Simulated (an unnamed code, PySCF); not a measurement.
Noncovalent pair: CH2O (SMILES C=O) (first 4 atoms) with CH2O (SMILES C=O); geometry from B3LYP-D3(BJ)/def2-TZVP, rigid monomers moved along the line of their centres of mass till C1···O6 is 2.41 Å.
(charge 0, multiplicity 1):
```xyz
8

C      0.4344    -0.1544    -0.1398
O     -0.1445     0.8975    -0.2220
H     -0.1003    -1.1209    -0.1396
H      1.5356    -0.2159    -0.0809
C     -0.0804     0.6118     2.5951
O      0.4862    -0.3949     2.2607
H     -0.2445     0.8511     3.6614
H     -0.4586     1.3356     1.8516
```

Monomers are frozen at their geometry in the pair; levels with a basis set take the counterpoise correction.

Frozen-core correlation.

Programs: unnamed code; PySCF for the dispersion terms. Each number belongs to the level named beside it.

**Question.** What is the computed interaction energy (PBE0-D3(BJ)/def2-TZVPPD)?

**Answer.** -4.0 kcal/mol

**Question.** What is the computed interaction energy (SCS-MP2/aug-cc-pVTZ)?

**Answer.** -1.4 kcal/mol

**Question.** Give the interaction energy at the level wB97M-V/def2-TZVPPD.

**Answer.** -3.5 kcal/mol
